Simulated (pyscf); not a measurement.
## Four-centre exchange: F–Sb(F)–F (SMILES [F][Sb]([F])[F]) + NH₃ (SMILES N) → H₂N–Sb(F)–F (SMILES [NH2][Sb]([F])[F]) + HF (SMILES F)

Gas phase, singlet surface, charge 0. Bonds broken: Sb1–F2, N5–H6. Bonds formed: Sb1–N5, F2–H6. Single points on ωB97X-D3(BJ)/def2-SVP structures (PySCF, gas phase).

Transition state (Å):

```xyz
8

Sb    -1.0270    -0.7946     0.6543
F     -0.6239     1.4695     1.1425
F     -0.9959    -2.3201    -0.5588
F     -2.6267    -0.1194    -0.1660
N      0.1172     0.3483    -0.7411
H     -0.1263     1.2679     0.1409
H      1.0735     0.0409    -0.9205
H     -0.3826     0.4058    -1.6312
```

One imaginary mode, 599i cm⁻¹; descent along it reached the two sides named, in the forms told below.

```tsv
bond	change	reactant side (Å)	saddle	product side
Sb1–F2	breaks	1.998	2.351	2.6
N5–H6	breaks	1.020	1.297	1.641
Sb1–N5	forms	2.285	2.136	2.075
F2–H6	forms	2.362	1.136	0.974
```

Electronic energies relative to the separated reactants (kcal/mol):

```json
[
 {"level": "ωB97X-D3(BJ)/def2-TZVP", "barrier": "6.6", "reaction energy": "+14.2", "reverse barrier": "-7.6"},
 {"level": "PBE/def2-TZVP", "barrier": "5.6", "reaction energy": "+17.0", "reverse barrier": "-11.5"},
 {"level": "r²SCAN/def2-TZVP", "barrier": "5.9", "reaction energy": "+16.6", "reverse barrier": "-10.7"},
 {"level": "B3LYP-D3(BJ)/def2-TZVP", "barrier": "7.3", "reaction energy": "+15.8", "reverse barrier": "-8.6"},
 {"level": "PBE0-D3(BJ)/def2-TZVP", "barrier": "5.2", "reaction energy": "+14.1", "reverse barrier": "-8.9"},
 {"level": "M06-2X/def2-TZVP", "barrier": "6.8", "reaction energy": "+13.9", "reverse barrier": "-7.1"},
 {"level": "ωB97M-D3(BJ)/def2-TZVP", "barrier": "8.4", "reaction energy": "+15.2", "reverse barrier": "-6.8"},
 {"level": "HF/def2-TZVP", "barrier": "22.1", "reaction energy": "+14.4", "reverse barrier": "7.7"}
]
```

With ωB97M-D3(BJ)/def2-TZVP energies and thermal terms (ideal gas, 1 atm, RRHO with modes under 100 cm⁻¹ raised to 100, one conformer, R ln 2 for chiral ones without a mode under 150 cm⁻¹), in kcal/mol:

| T (K) | ΔH‡ | ΔG‡ | ΔH | ΔG |
|---|---|---|---|---|
| 298 | 6.9 | 17.4 | +14.3 | +13.9 |
| 600 | 7.2 | 27.9 | +15.1 | +13.1 |
| 900 | 7.9 | 38.2 | +15.8 | +12.0 |
| 1200 | 8.7 | 48.2 | +16.3 | +10.6 |

On the reactant side the descent ends in an adduct with a N–Sb contact, 9.1 kcal/mol under the separated species and 15.7 kcal/mol under the saddle at ωB97X-D3(BJ)/def2-TZVP. On the product side the descent ends in a bound adduct, 10.3 kcal/mol under the separated species and 2.7 kcal/mol under the saddle at ωB97X-D3(BJ)/def2-TZVP. At every level here but HF the saddle lies under the separated products, which points to a path from their complex (located at ωB97X-D3(BJ) alone), and parting the products costs more than the saddle. What is counted as formed (N–Sb) is already present as a longer contact in the reactant adduct; forming that adduct is a step of its own. One saddle was located; it need not be the lowest between these sides. Elements past Kr carry the def2 core potentials, without spin-orbit coupling.
